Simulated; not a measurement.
The input, for the program:

```yaml
crystal:
  periodic: [false, false, false]
  atoms:
    - {symbol: Ge, position_ang: [0.000000, -0.029211, 3.620850]}
    - {symbol: N, position_ang: [0.000000, -0.413687, -1.529820]}
    - {symbol: H, position_ang: [0.000000, 0.442899, -2.091031]}
basis:
  gaussian: {orbitals: cc-pVDZ}
magnetization: {spin_polarized: true, initial_magnetization: 2}
hamiltonian: {xc: hf}
output: {orbitals: {seedname: orbitals}}
```

```sh
$ dft run in.yaml --threads 1 --pin off --events-out ev --progress --plain --max-ram 4096MiB --backend cpu
```

Output:

```
509 factors; integrals over basis functions are off by at most 1.2e-3 eV
mean field evaluation 1: about -57957.3449 eV, gradient 2.2e1 eV
mean field evaluation 2: about -57957.3613 eV, gradient 2.2e1 eV
mean field evaluation 4: about -57958.4496 eV, gradient 1.6e1 eV
mean field evaluation 8: about -57956.7336 eV, gradient 2.6e1 eV
mean field evaluation 16: about -57966.8883 eV, gradient 1.9e-1 eV
mean field evaluation 32: about -57966.9082 eV, gradient 5.4e-3 eV
mean field evaluation 64: about -57966.8876 eV, gradient 2.0e-3 eV
mean field evaluation 96: about -57966.9084 eV, gradient 3.9e-3 eV
mean field evaluation 128: about -57966.9030 eV, gradient 6.9e-2 eV
mean field evaluation 160: about -57966.9078 eV, gradient 6.8e-2 eV
mean field evaluation 192: about -57966.8254 eV, gradient 2.6e0 eV
mean field evaluation 224: about -57966.8973 eV, gradient 2.5e-2 eV
mean field evaluation 256: about -57966.8846 eV, gradient 2.0e-2 eV
mean field evaluation 288: about -57966.8880 eV, gradient 1.2e-1 eV
mean field evaluation 320: about -57966.3718 eV, gradient 2.9e-1 eV
mean field evaluation 352: about -57966.8883 eV, gradient 4.0e-3 eV
mean field evaluation 384: about -57965.6338 eV, gradient 1.1e1 eV
mean field evaluation 416: about -57966.9018 eV, gradient 1.8e-1 eV
mean field evaluation 448: about -57966.8875 eV, gradient 5.1e-3 eV
mean field evaluation 480: about -57966.3852 eV, gradient 2.5e-1 eV
mean field evaluation 512: about -57965.5775 eV, gradient 2.9e-1 eV
mean field evaluation 544: about -57959.2853 eV, gradient 1.9e1 eV
mean field evaluation 576: about -57961.7038 eV, gradient 3.6e-3 eV
mean field -57966.90839590 eV, -2130.2445921676 hartree, gradient 7.6e-6 eV, S^2 3.037318; 7 other end points of the search recorded, 0 dependent functions left out
reference -57966.90839590 eV, -2130.2445921676 hartree; 21, 19 occupied and 25, 27 virtual orbitals, 509 factors
Total energy: -57966.90839590 eV, -2130.2445921676 hartree
```

Ran on 1 thread of AMD EPYC 7R13, shared host: 7 s wall, 0.21 GiB peak host memory.
